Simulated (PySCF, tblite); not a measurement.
# C4H7NO: tautomers, NMR shifts, electronic excitations, part 3 of 4

tblite 0.8.0 and PySCF 2.14.0. Atoms count from 0.

## (19) Electronic excitations: TDDFT PBE0/def2-SVPD

Job settings and geometry (Å):

```
{"job": {"kind": "uv", "xc": "PBE0", "basis": "def2-SVPD", "nstates": 6, "ntriplets": 0}, "charge": 0, "multiplicity": 1}
C     -0.074883     1.417072     0.565838
C     -0.325879     0.224723     0.010233
C     -1.573826    -0.099611    -0.744856
C      0.611722    -0.940169     0.189133
N      1.926220    -0.634598     0.362658
O      0.199783    -2.083860     0.189397
H      0.820071     1.597631     1.166649
H     -0.780798     2.246489     0.469431
H     -2.273838     0.746203    -0.751966
H     -2.055959    -0.977543    -0.289953
H     -1.343609    -0.380305    -1.785169
H      2.577149    -1.404022     0.448262
H      2.284907     0.284094     0.150281
```

Method: TDDFT PBE0/def2-SVPD, vertical, gas phase, core orbitals frozen in the response.

The program printed:

```text
coarse grid: 10832 points
cycle   1  E = -285.9098331306  dE =  7.861e-01  |g| = 8.086e-01  |ddm| = 5.523e+00
cycle   2  E = -285.4108432550  dE =  4.990e-01  |g| = 1.751e+00  |ddm| = 3.370e+00
cycle   3  E = -286.0411870177  dE = -6.303e-01  |g| = 2.061e-01  |ddm| = 2.589e+00
cycle   4  E = -286.0500735318  dE = -8.887e-03  |g| = 7.685e-02  |ddm| = 4.117e-01
cycle   5  E = -286.0512380184  dE = -1.164e-03  |g| = 2.434e-02  |ddm| = 1.274e-01
cycle   6  E = -286.0513794294  dE = -1.414e-04  |g| = 6.060e-03  |ddm| = 4.696e-02
cycle   7  E = -286.0513874845  dE = -8.055e-06  |g| = 2.436e-03  |ddm| = 1.171e-02
final grid: 104640 points
cycle   8  E = -286.0951367332  dE = -1.428e-05  |g| = 1.350e-02  |ddm| = 1.435e-01
cycle   9  E = -286.0950337229  dE =  1.030e-04  |g| = 2.638e-02  |ddm| = 4.724e-02
cycle  10  E = -286.0951738932  dE = -1.402e-04  |g| = 2.336e-03  |ddm| = 3.126e-02
cycle  11  E = -286.0951750864  dE = -1.193e-06  |g| = 3.108e-04  |ddm| = 3.465e-03
cycle  12  E = -286.0951751025  dE = -1.614e-08  |g| = 1.786e-04  |ddm| = 7.083e-04
cycle  13  E = -286.0951751105  dE = -7.994e-09  |g| = 4.663e-05  |ddm| = 3.543e-04
cycle  14  E = -286.0951751110  dE = -5.123e-10  |g| = 1.368e-05  |ddm| = 1.079e-04
converged SCF energy = -286.0951751110

Static polarisability (au): isotropic 61.628, principal 44.303 66.046 74.536

Singlet excitations
state   eV       nm        f      main configurations
  1   4.7460    261.2   0.00100   H->L 0.93
  2   6.0127    206.2   0.03386   H-2->L 0.60, H-1->L 0.36
  3   6.3153    196.3   0.24933   H-1->L 0.57, H-2->L 0.32
  4   7.0078    176.9   0.02506   H->L+1 0.90
  5   7.1431    173.6   0.00449   H-1->L+1 0.89
  6   7.3586    168.5   0.01543   H->L+4 0.39, H-2->L+1 0.29, H->L+3 0.11
```

It took 17 s on 1 thread of Arm Neoverse V1, shared host; peak memory 0.8 GiB.

The orbitals next to the gap, with their largest atomic shares:

| orbital | eV | atoms |
| --- | --- | --- |
| HOMO−3 | -10.56 | C2 26 %, C0 22 %, C1 17 % |
| HOMO−2 | -8.07 | N4 41 %, O5 38 %, C3 11 % |
| HOMO−1 | -7.81 | C0 35 %, C1 31 %, C2 8 % |
| HOMO | -7.51 | O5 66 %, C3 10 %, N4 8 % |
| LUMO | -1.00 | C0 26 %, C1 22 %, C3 15 % |
| LUMO+1 | 0.55 | C0 18 %, H12 16 %, C3 11 % |
| LUMO+2 | 1.28 | C2 17 %, H11 16 %, H8 13 % |

With each of the 6 states as a Gaussian band of 0.4 eV half-width at 1/e, the curve within the window shown has maxima at 197 nm (ε 11,000) L/(mol cm). Beyond the last state computed it falls off for lack of states. The curve at chosen wavelengths:

nm, ε (L/mol/cm) and a bar:
```
      162        463 #
      167       1054 ###
      173       1645 #####
      178       2098 ######
      184       4057 ###########
      189       7397 #####################
      195      10680 ##############################
      200      10438 #############################
      206       7267 ####################
      211       4301 ############
      217       1866 #####
      222        813 ##
      228        264 #
      233         97 
      239         35 
      244         27 
      250         32 
      255         37 
      261         41 
      266         39 
      272         33 
      277         26 
      283         18 
      288         12 
      294          7 
      299          4
```

Further results of this job:

| property | computed |
| --- | --- |
| dipole moment (D) | 3.50 |
| polarisability (Å³) | 9.13 |
| HOMO–LUMO gap (eV) | 6.52 |
| −ε(HOMO) (eV) | 7.51 |

## (20) Electronic excitations (C₄H₇NO, C=C(C)C(=N)O): TDDFT PBE0/def2-SVPD

Job settings and geometry (Å):

```
{"job": {"kind": "uv", "xc": "PBE0", "basis": "def2-SVPD", "nstates": 6, "ntriplets": 0}, "charge": 0, "multiplicity": 1}
C     -0.563733     0.518102     1.450870
C     -0.308389     0.081604     0.211231
C     -1.379044    -0.274850    -0.773783
C      1.105304    -0.046263    -0.250622
N      2.145556    -0.277672     0.438697
O      1.218175     0.105869    -1.580525
H      0.239461     0.811320     2.132035
H     -1.588922     0.613538     1.816630
H     -1.302372     0.359828    -1.669403
H     -2.377937    -0.153951    -0.333590
H     -1.268794    -1.315284    -1.118634
H      1.912041    -0.410001     1.421649
H      2.160585    -0.009294    -1.775403
```

With the program's defaults for keys left out, this is: TDDFT PBE0/def2-SVPD, vertical, gas phase, core orbitals frozen in the response.

The program printed:

```text
coarse grid: 10832 points
cycle   1  E = -285.9416477060  dE =  7.354e-01  |g| = 6.467e-01  |ddm| = 5.758e+00
cycle   2  E = -285.8663516770  dE =  7.530e-02  |g| = 9.077e-01  |ddm| = 3.677e+00
cycle   3  E = -286.0271742322  dE = -1.608e-01  |g| = 1.010e-01  |ddm| = 2.412e+00
cycle   4  E = -286.0291173266  dE = -1.943e-03  |g| = 5.207e-02  |ddm| = 2.694e-01
cycle   5  E = -286.0296725192  dE = -5.552e-04  |g| = 1.739e-02  |ddm| = 1.369e-01
cycle   6  E = -286.0297373991  dE = -6.488e-05  |g| = 2.740e-03  |ddm| = 3.811e-02
cycle   7  E = -286.0297389923  dE = -1.593e-06  |g| = 7.551e-04  |ddm| = 6.157e-03
final grid: 104640 points
cycle   8  E = -286.0722980046  dE = -3.133e-05  |g| = 9.034e-03  |ddm| = 1.404e-01
cycle   9  E = -286.0722775252  dE =  2.048e-05  |g| = 1.354e-02  |ddm| = 4.630e-02
cycle  10  E = -286.0723156665  dE = -3.814e-05  |g| = 2.094e-03  |ddm| = 2.809e-02
cycle  11  E = -286.0723167042  dE = -1.038e-06  |g| = 3.472e-04  |ddm| = 4.430e-03
cycle  12  E = -286.0723167248  dE = -2.066e-08  |g| = 1.575e-04  |ddm| = 1.240e-03
cycle  13  E = -286.0723167301  dE = -5.236e-09  |g| = 3.963e-05  |ddm| = 3.699e-04
cycle  14  E = -286.0723167304  dE = -3.588e-10  |g| = 1.565e-05  |ddm| = 1.084e-04
converged SCF energy = -286.0723167304

Static polarisability (au): isotropic 61.802, principal 43.965 68.526 72.915

Singlet excitations
state   eV       nm        f      main configurations
  1   5.3720    230.8   0.01162   H-1->L 0.72, H->L 0.21
  2   5.7880    214.2   0.11688   H->L 0.72, H-1->L 0.24
  3   6.6187    187.3   0.13234   H-2->L 0.85
  4   6.8619    180.7   0.00405   H->L+1 0.96
  5   7.4674    166.0   0.00806   H->L+2 0.50, H-1->L+1 0.36, H-2->L+1 0.08
  6   7.5251    164.8   0.02245   H-1->L+1 0.50, H->L+2 0.36
```

Run time: 18 s. Hardware: 1 thread of Arm Neoverse V1, shared host; peak memory 0.77 GiB.

The orbitals next to the gap, with their largest atomic shares:

| orbital | eV | atoms |
| --- | --- | --- |
| HOMO−3 | -10.49 | C0 21 %, C2 20 %, C1 11 % |
| HOMO−2 | -8.57 | O5 24 %, N4 20 %, C1 16 % |
| HOMO−1 | -8.06 | N4 59 %, C3 13 %, O5 10 % |
| HOMO | -7.45 | N4 29 %, C0 24 %, C1 19 % |
| LUMO | -1.06 | C0 27 %, C1 22 %, C3 15 % |
| LUMO+1 | 0.59 | O5 15 %, C2 14 %, C0 13 % |
| LUMO+2 | 1.19 | O5 30 %, H12 16 %, C0 16 % |

With each of the 6 states as a Gaussian band of 0.4 eV half-width at 1/e, the curve within the window shown has maxima at 214 nm (ε 5,000), 187 nm (ε 5,500), 166 nm (ε 1,300) L/(mol cm). Beyond the last state computed it falls off for lack of states. The curve at chosen wavelengths:

| nm | ε (L/mol/cm) |
| --- | --- |
| 158 | 666 |
| 162 | 1134 |
| 166 | 1293 |
| 170 | 1294 |
| 174 | 1768 |
| 178 | 3052 |
| 182 | 4625 |
| 186 | 5508 |
| 190 | 5239 |
| 194 | 4295 |
| 198 | 3550 |
| 202 | 3516 |
| 206 | 4071 |
| 211 | 4822 |
| 215 | 4939 |
| 219 | 4506 |
| 223 | 3701 |
| 227 | 2782 |
| 231 | 1952 |
| 235 | 1300 |
| 239 | 834 |
| 243 | 520 |
| 247 | 316 |
| 251 | 187 |
| 255 | 108 |
| 259 | 60 |

Ground-state properties from the same run:

| property | computed |
| --- | --- |
| dipole moment (D) | 1.59 |
| polarisability (Å³) | 9.16 |
| HOMO–LUMO gap (eV) | 6.39 |
| −ε(HOMO) (eV) | 7.45 |

## (21) Spectra of the species

Job settings and geometry (Å):

```
{"job": {"kind": "ta", "tautomers": ["C=C(C)C(=N)O"], "geom": {"xc": "PBE0", "basis": "def2-SVP", "d3": "d3bj", "grid": 1}, "hess": 1, "level": {"xc": "wB97X", "basis": "def2-TZVP", "d3": "d3bj", "solvents": ["cyclohexane", "acetonitrile"]}, "spectra": true}, "charge": 0, "multiplicity": 1}
C     -0.074883     1.417072     0.565838
C     -0.325879     0.224723     0.010233
C     -1.573826    -0.099611    -0.744856
C      0.611722    -0.940169     0.189133
N      1.926220    -0.634598     0.362658
O      0.199783    -2.083860     0.189397
H      0.820071     1.597631     1.166649
H     -0.780798     2.246489     0.469431
H     -2.273838     0.746203    -0.751966
H     -2.055959    -0.977543    -0.289953
H     -1.343609    -0.380305    -1.785169
H      2.577149    -1.404022     0.448262
H      2.284907     0.284094     0.150281
```

The program printed:

```text
nmr C=C(C)C(N)=O +0: GIAO PBE0/pcSseg-1 NMR shielding, non-relativistic, gas phase
nmr C=C(C)C(=N)O +0: GIAO PBE0/pcSseg-1 NMR shielding, non-relativistic, gas phase
uv C=C(C)C(N)=O +0: TDDFT PBE0/def2-SVPD, vertical, gas phase, core orbitals frozen in the response
uv C=C(C)C(=N)O +0: TDDFT PBE0/def2-SVPD, vertical, gas phase, core orbitals frozen in the response
```

Wall time 57 s (1 thread of Arm Neoverse V1, shared host); peak memory 0.77 GiB.

This step only lists the spectra that were run on the species above.

## (22) Single point (C4H7NO): B97-2/6-31G

Geometry: PBE0-D3(BJ)/def2-SVP.

The job, as its differences from that of step 21:

```diff
@@ -1,2 +1,2 @@
-{"job": {"kind": "ta", "tautomers": ["C=C(C)C(=N)O"], "geom": {"xc": "PBE0", "basis": "def2-SVP", "d3": "d3bj", "grid": 1}, "hess": 1, "level": {"xc": "wB97X", "basis": "def2-TZVP", "d3": "d3bj", "solvents": ["cyclohexane", "acetonitrile"]}, "spectra": true}, "charge": 0, "multiplicity": 1}
+{"job": {"kind": "sp", "xc": "B97-2", "basis": "6-31G", "grid": 2}, "charge": 0, "multiplicity": 1}
 C     -0.074883     1.417072     0.565838
```

The program printed:

```text
coarse grid: 10832 points
cycle   1  E = -286.3110598742  dE =  9.168e-01  |g| = 8.701e-01  |ddm| = 3.453e+00
cycle   2  E = -285.6198297360  dE =  6.912e-01  |g| = 1.980e+00  |ddm| = 4.243e+00
cycle   3  E = -286.4662171607  dE = -8.464e-01  |g| = 2.449e-01  |ddm| = 3.440e+00
cycle   4  E = -286.4794458763  dE = -1.323e-02  |g| = 9.144e-02  |ddm| = 3.427e-01
cycle   5  E = -286.4810516453  dE = -1.606e-03  |g| = 3.271e-02  |ddm| = 9.728e-02
cycle   6  E = -286.4813222296  dE = -2.706e-04  |g| = 7.973e-03  |ddm| = 4.194e-02
cycle   7  E = -286.4813374651  dE = -1.524e-05  |g| = 3.077e-03  |ddm| = 1.003e-02
cycle   8  E = -286.4813396659  dE = -2.201e-06  |g| = 6.081e-04  |ddm| = 3.865e-03
final grid: 104640 points
cycle   9  E = -286.4276789414  dE = -2.189e-05  |g| = 5.133e-03  |ddm| = 2.283e-02
cycle  10  E = -286.4276603030  dE =  1.864e-05  |g| = 1.081e-02  |ddm| = 1.716e-02
cycle  11  E = -286.4276844037  dE = -2.410e-05  |g| = 8.182e-04  |ddm| = 1.269e-02
cycle  12  E = -286.4276845679  dE = -1.642e-07  |g| = 8.948e-05  |ddm| = 9.412e-04
cycle  13  E = -286.4276845702  dE = -2.311e-09  |g| = 3.242e-05  |ddm| = 2.224e-04
converged SCF energy = -286.4276845702
```

Run time: 2 s. Hardware: 1 thread of Arm Neoverse V1, shared host; peak memory 0.49 GiB.

## (23) Single point (C₄H₇NO, C=C(C)C(=N)O): B97-2/6-31G

Geometry: PBE0-D3(BJ)/def2-SVP.

Job settings and geometry (Å):

```
{"job": {"kind": "sp", "xc": "B97-2", "basis": "6-31G", "grid": 2}, "charge": 0, "multiplicity": 1}
C     -0.563733     0.518102     1.450870
C     -0.308389     0.081604     0.211231
C     -1.379044    -0.274850    -0.773783
C      1.105304    -0.046263    -0.250622
N      2.145556    -0.277672     0.438697
O      1.218175     0.105869    -1.580525
H      0.239461     0.811320     2.132035
H     -1.588922     0.613538     1.816630
H     -1.302372     0.359828    -1.669403
H     -2.377937    -0.153951    -0.333590
H     -1.268794    -1.315284    -1.118634
H      1.912041    -0.410001     1.421649
H      2.160585    -0.009294    -1.775403
```

The program printed:

```text
coarse grid: 10832 points
cycle   1  E = -286.3423504829  dE =  8.659e-01  |g| = 6.971e-01  |ddm| = 3.461e+00
cycle   2  E = -286.2449161948  dE =  9.743e-02  |g| = 9.921e-01  |ddm| = 1.637e+00
cycle   3  E = -286.4463364667  dE = -2.014e-01  |g| = 1.134e-01  |ddm| = 9.409e-01
cycle   4  E = -286.4490731481  dE = -2.737e-03  |g| = 5.567e-02  |ddm| = 1.863e-01
cycle   5  E = -286.4497173821  dE = -6.442e-04  |g| = 1.709e-02  |ddm| = 6.422e-02
cycle   6  E = -286.4497855338  dE = -6.815e-05  |g| = 2.111e-03  |ddm| = 2.047e-02
cycle   7  E = -286.4497863255  dE = -7.916e-07  |g| = 1.062e-03  |ddm| = 2.798e-03
final grid: 104640 points
cycle   8  E = -286.3948253305  dE = -2.432e-05  |g| = 4.245e-03  |ddm| = 2.475e-02
cycle   9  E = -286.3948175305  dE =  7.800e-06  |g| = 7.364e-03  |ddm| = 1.010e-02
cycle  10  E = -286.3948292645  dE = -1.173e-05  |g| = 8.665e-04  |ddm| = 6.952e-03
cycle  11  E = -286.3948294515  dE = -1.870e-07  |g| = 2.204e-04  |ddm| = 1.176e-03
cycle  12  E = -286.3948294597  dE = -8.187e-09  |g| = 1.070e-04  |ddm| = 2.871e-04
cycle  13  E = -286.3948294625  dE = -2.886e-09  |g| = 2.610e-05  |ddm| = 1.248e-04
converged SCF energy = -286.3948294625
```

Run time: 2.2 s. Hardware: 1 thread of Arm Neoverse V1, shared host; peak memory 0.49 GiB.

## (24) Tautomers: B97-2/6-31G

This step combines the energies above: geometries from PBE0-D3(BJ)/def2-SVP, zero-point and thermal terms from PBE0-D3(BJ)/def2-SVP.

Job settings and geometry (Å):

```
{"job": {"kind": "ta", "tautomers": ["C=C(C)C(=N)O"], "geom": {"xc": "PBE0", "basis": "def2-SVP", "d3": "d3bj", "grid": 1}, "hess": 1, "level": {"xc": "B97-2", "basis": "6-31G"}}, "charge": 0, "multiplicity": 1}
C     -0.074883     1.417072     0.565838
C     -0.325879     0.224723     0.010233
C     -1.573826    -0.099611    -0.744856
C      0.611722    -0.940169     0.189133
N      1.926220    -0.634598     0.362658
O      0.199783    -2.083860     0.189397
H      0.820071     1.597631     1.166649
H     -0.780798     2.246489     0.469431
H     -2.273838     0.746203    -0.751966
H     -2.055959    -0.977543    -0.289953
H     -1.343609    -0.380305    -1.785169
H      2.577149    -1.404022     0.448262
H      2.284907     0.284094     0.150281
```

Output (the driver's rows laid out field by field):

```text
tautomers, B97-2/6-31G // PBE0-D3(BJ)/def2-SVP

row 1
  formula                 C4H7NO
  charge                  0
  multiplicity            1
  smiles                  C=C(C)C(N)=O
  kept                    yes
  pieces                  1
  point_group             C1
  electronic              0.0
  enthalpy                0.0
  free_energy             0.0
  share_gas               1.0

row 2
  formula                 C4H7NO
  charge                  0
  multiplicity            1
  smiles                  C=C(C)C(=N)O
  kept                    yes
  pieces                  1
  point_group             C1
  electronic              86.26
  enthalpy                86.78
  free_energy             88.4
  share_gas               3.258e-16
```

Run time: 4.3 s. Hardware: 1 thread of Arm Neoverse V1, shared host; peak memory 0.49 GiB.

Energies above the first form (kJ/mol, gas phase, 298 K for the thermal columns):

| no. | tautomer | electronic | enthalpy | free energy |
| --- | --- | --- | --- | --- |
| form 0 | C=C(C)C(N)=O | 0.0 | 0.0 | 0.0 |
| form 1 | C=C(C)C(=N)O | 86.3 | 86.8 | 88.4 |

Shares at 298 K in the gas phase: 0: 100 %, 1: 0 %.

## (25) Single point (C₄H₇NO): wB97X-D3(BJ)/6-311++G(2d,2p)

Geometry: PBE0-D3(BJ)/def2-SVP.

The job, as its differences from that of step 24:

```diff
@@ -1,2 +1,2 @@
-{"job": {"kind": "ta", "tautomers": ["C=C(C)C(=N)O"], "geom": {"xc": "PBE0", "basis": "def2-SVP", "d3": "d3bj", "grid": 1}, "hess": 1, "level": {"xc": "B97-2", "basis": "6-31G"}}, "charge": 0, "multiplicity": 1}
+{"job": {"kind": "sp", "xc": "wB97X", "basis": "6-311++G(2d,2p)", "d3": "d3bj", "grid": 2}, "charge": 0, "multiplicity": 1}
 C     -0.074883     1.417072     0.565838
```

The program printed:

```text
coarse grid: 10832 points
cycle   1  E = -286.6658084971  dE =  1.056e+00  |g| = 8.638e-01  |ddm| = 3.032e+00
cycle   2  E = -286.5382305284  dE =  1.276e-01  |g| = 1.269e+00  |ddm| = 2.227e+00
cycle   3  E = -286.8212559287  dE = -2.830e-01  |g| = 7.766e-02  |ddm| = 1.261e+00
cycle   4  E = -286.8224098015  dE = -1.154e-03  |g| = 4.578e-02  |ddm| = 1.525e-01
cycle   5  E = -286.8228516848  dE = -4.419e-04  |g| = 8.645e-03  |ddm| = 6.916e-02
cycle   6  E = -286.8228813294  dE = -2.964e-05  |g| = 3.706e-03  |ddm| = 2.237e-02
cycle   7  E = -286.8228872623  dE = -5.933e-06  |g| = 1.420e-03  |ddm| = 1.348e-02
final grid: 104640 points
cycle   8  E = -286.8165897046  dE = -5.495e-05  |g| = 5.265e-03  |ddm| = 5.849e-02
cycle   9  E = -286.8165877557  dE =  1.949e-06  |g| = 6.458e-03  |ddm| = 9.261e-03
cycle  10  E = -286.8165947200  dE = -6.964e-06  |g| = 5.494e-04  |ddm| = 4.866e-03
cycle  11  E = -286.8165948023  dE = -8.236e-08  |g| = 2.528e-04  |ddm| = 1.097e-03
cycle  12  E = -286.8165948219  dE = -1.959e-08  |g| = 6.660e-05  |ddm| = 6.123e-04
cycle  13  E = -286.8165948246  dE = -2.665e-09  |g| = 3.169e-05  |ddm| = 2.977e-04
converged SCF energy = -286.8165948246
```

It took 14 s on 1 thread of Arm Neoverse V1, shared host; peak memory 0.74 GiB.

## (26) Single point (C4H7NO, C=C(C)C(=N)O): wB97X-D3(BJ)/6-311++G(2d,2p)

Geometry: PBE0-D3(BJ)/def2-SVP.

Job settings and geometry (Å):

```
{"job": {"kind": "sp", "xc": "wB97X", "basis": "6-311++G(2d,2p)", "d3": "d3bj", "grid": 2}, "charge": 0, "multiplicity": 1}
C     -0.563733     0.518102     1.450870
C     -0.308389     0.081604     0.211231
C     -1.379044    -0.274850    -0.773783
C      1.105304    -0.046263    -0.250622
N      2.145556    -0.277672     0.438697
O      1.218175     0.105869    -1.580525
H      0.239461     0.811320     2.132035
H     -1.588922     0.613538     1.816630
H     -1.302372     0.359828    -1.669403
H     -2.377937    -0.153951    -0.333590
H     -1.268794    -1.315284    -1.118634
H      1.912041    -0.410001     1.421649
H      2.160585    -0.009294    -1.775403
```

The program printed:

```text
coarse grid: 10832 points
cycle   1  E = -286.7054698757  dE =  9.931e-01  |g| = 6.774e-01  |ddm| = 3.197e+00
cycle   2  E = -286.7169964873  dE = -1.153e-02  |g| = 7.037e-01  |ddm| = 1.536e+00
cycle   3  E = -286.8021734289  dE = -8.518e-02  |g| = 5.088e-02  |ddm| = 5.978e-01
cycle   4  E = -286.8027549425  dE = -5.815e-04  |g| = 3.269e-02  |ddm| = 1.443e-01
cycle   5  E = -286.8029822852  dE = -2.273e-04  |g| = 1.141e-02  |ddm| = 5.673e-02
cycle   6  E = -286.8030142116  dE = -3.193e-05  |g| = 3.214e-03  |ddm| = 1.923e-02
cycle   7  E = -286.8030173253  dE = -3.114e-06  |g| = 1.019e-03  |ddm| = 9.819e-03
final grid: 104640 points
cycle   8  E = -286.7958850034  dE = -5.871e-05  |g| = 4.346e-03  |ddm| = 6.357e-02
cycle   9  E = -286.7958854018  dE = -3.985e-07  |g| = 4.020e-03  |ddm| = 9.104e-03
cycle  10  E = -286.7958880598  dE = -2.658e-06  |g| = 6.076e-04  |ddm| = 3.414e-03
cycle  11  E = -286.7958881229  dE = -6.310e-08  |g| = 2.458e-04  |ddm| = 1.176e-03
cycle  12  E = -286.7958881374  dE = -1.450e-08  |g| = 6.407e-05  |ddm| = 3.536e-04
cycle  13  E = -286.7958881386  dE = -1.182e-09  |g| = 2.378e-05  |ddm| = 1.617e-04
converged SCF energy = -286.7958881386
```

It took 14 s on 1 thread of Arm Neoverse V1, shared host; peak memory 0.79 GiB.

## (27) Tautomers: wB97X-D3(BJ)/6-311++G(2d,2p)

This step combines the energies above: geometries from PBE0-D3(BJ)/def2-SVP, zero-point and thermal terms from PBE0-D3(BJ)/def2-SVP.

Job settings and geometry (Å):

```
{"job": {"kind": "ta", "tautomers": ["C=C(C)C(=N)O"], "geom": {"xc": "PBE0", "basis": "def2-SVP", "d3": "d3bj", "grid": 1}, "hess": 1, "level": {"xc": "wB97X", "basis": "6-311++G(2d,2p)", "d3": "d3bj"}}, "charge": 0, "multiplicity": 1}
C     -0.074883     1.417072     0.565838
C     -0.325879     0.224723     0.010233
C     -1.573826    -0.099611    -0.744856
C      0.611722    -0.940169     0.189133
N      1.926220    -0.634598     0.362658
O      0.199783    -2.083860     0.189397
H      0.820071     1.597631     1.166649
H     -0.780798     2.246489     0.469431
H     -2.273838     0.746203    -0.751966
H     -2.055959    -0.977543    -0.289953
H     -1.343609    -0.380305    -1.785169
H      2.577149    -1.404022     0.448262
H      2.284907     0.284094     0.150281
```

Output (the driver's rows laid out field by field):

```text
tautomers, wB97X-D3(BJ)/6-311++G(2d,2p) // PBE0-D3(BJ)/def2-SVP

row 1
  formula                 C4H7NO
  charge                  0
  multiplicity            1
  smiles                  C=C(C)C(N)=O
  kept                    yes
  pieces                  1
  point_group             C1
  electronic              0.0
  enthalpy                0.0
  free_energy             0.0
  share_gas               1.0

row 2
  formula                 C4H7NO
  charge                  0
  multiplicity            1
  smiles                  C=C(C)C(=N)O
  kept                    yes
  pieces                  1
  point_group             C1
  electronic              54.37
  enthalpy                54.88
  free_energy             56.51
  share_gas               1.259e-10
```

Run time: 28 s. Hardware: 1 thread of Arm Neoverse V1, shared host; peak memory 0.79 GiB.

Energies above the first form (kJ/mol, gas phase, 298 K for the thermal columns):

| no. | tautomer | electronic | enthalpy | free energy |
| --- | --- | --- | --- | --- |
| form 0 | C=C(C)C(N)=O | 0.0 | 0.0 | 0.0 |
| form 1 | C=C(C)C(=N)O | 54.4 | 54.9 | 56.5 |

Shares at 298 K in the gas phase: 0: 100 %, 1: 0 %.

[end of part 3 of 4]
